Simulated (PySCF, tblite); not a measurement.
C3HFN2.
Numbering: `[N:1]#[C:2][CH:3]([F:4])[C:5]#[N:6]` (hydrogens: H7 on C3)

Computed with GFN2-xTB (tblite), gas phase: Langevin dynamics at 600 K from the optimised GFN2-xTB geometry, time step 0.5 fs, friction 0.01 fs⁻¹, 2000 steps. Over the second half of the run the saved frames average 536 K.

Frame at 250 fs, instantaneous temperature 508 K:
```
atom  x, y, z in Å
N1     -2.363   -1.541    0.820
C2     -1.577   -0.706    0.667
C3     -0.583    0.217    0.314
F4     -1.009    1.146   -0.585
C5      0.539   -0.476   -0.478
N6      1.298   -1.134   -0.991
H7     -0.109    0.767    1.151
```

Frame at 425 fs, instantaneous temperature 388 K:
```
atom  x, y, z in Å
N1     -3.247   -1.699    0.260
C2     -2.273   -1.175    0.485
C3     -0.927   -0.611    0.408
F4     -1.134    0.748    0.143
C5     -0.083   -1.174   -0.576
N6      0.713   -1.385   -1.387
H7     -0.441   -0.907    1.319
```

Frame at 625 fs, instantaneous temperature 350 K:
```
atom  x, y, z in Å
N1     -3.409   -1.515    0.021
C2     -2.596   -0.682    0.123
C3     -1.400    0.078   -0.051
F4     -1.422    1.437   -0.317
C5     -0.715   -0.658   -1.187
N6      0.046   -1.266   -1.763
H7     -0.587    0.090    0.745
```

Frame at 800 fs, instantaneous temperature 411 K:
```
atom  x, y, z in Å
N1     -2.813   -1.887    1.160
C2     -2.430   -0.846    0.858
C3     -1.752    0.294    0.195
F4     -2.598    1.038   -0.436
C5     -0.856   -0.376   -0.714
N6     -0.357   -0.999   -1.545
H7     -1.159    0.847    0.953
```

Frame at 1000 fs, instantaneous temperature 1019 K:
```
atom  x, y, z in Å
N1     -3.026   -2.152    1.321
C2     -2.556   -1.147    1.134
C3     -1.731    0.147    0.788
F4     -2.461    1.205    0.587
C5     -1.047   -0.360   -0.434
N6     -0.409   -0.648   -1.317
H7     -1.006    0.342    1.564
```

Question: What do single points at PBE0/def2-SVPD (PySCF, gas phase, TDDFT, vertical, frozen core in the response) give on these frames?

Answer: 
| t (fs) | GFN2-xTB E above start (eV) | DFT E above lowest frame (eV) | HOMO (eV) | LUMO (eV) | dipole (D) | S1 (eV) | f(S1) |
| --- | --- | --- | --- | --- | --- | --- | --- |
| 250 | 0.28 | 0.02 | -10.81 | -2.15 | 3.25 | 6.68 | 0.003 |
| 425 | 0.40 | 0.12 | -10.72 | -2.22 | 2.85 | 6.52 | 0.002 |
| 625 | 0.51 | 0.31 | -10.60 | -2.41 | 2.84 | 6.29 | 0.002 |
| 800 | 0.29 | 0.00 | -10.47 | -1.81 | 3.67 | 6.84 | 0.003 |
| 1000 | 0.34 | 0.13 | -10.59 | -1.61 | 3.34 | 7.15 | 0.003 |

The two levels order the frames alike by energy but for pairs within 0.08 eV at one level; measured from each level's lowest frame they differ by 0.08 eV at most. The HOMO–LUMO gap runs from 8.19 to 8.98 eV. These are instantaneous structures, not minima.

The cost below is that of the whole dynamics run. The run took about 19 s of CPU time (one thread, shared machine).
